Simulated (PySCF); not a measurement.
One ligand changed at a time: Pt(CO)3L. All species are isolated molecules in the gas phase. One relaxed conformer stands for each flexible species; it need not be the lowest. Multiplicities are imposed; where one is given, others were not computed. Strings in code marks are SMILES.

All values below come from PySCF with PBE-D3(BJ)/def2-TZVP // TPSS-D3(BJ)/def2-SVP. All candidates: neutral, multiplicity 1. 

```json
{
 "dipole_moment": "1.12 D",
 "HOMO": "-5.84 eV",
 "HOMO–LUMO gap": "6.36 eV"
}
```

Which member has these values?
(A) `S`
(B) `CC#N`
(C) `COC`
(D) [Pt(CO)3(C2H4)]

C, `COC`. The others give [Pt(CO)3(C2H4)]: 2.64 D, -6.09 eV, 3.65 eV; `CC#N`: 3.96 D, -8.03 eV, 7.67 eV; `S`: 1.13 D, -6.18 eV, 5.67 eV
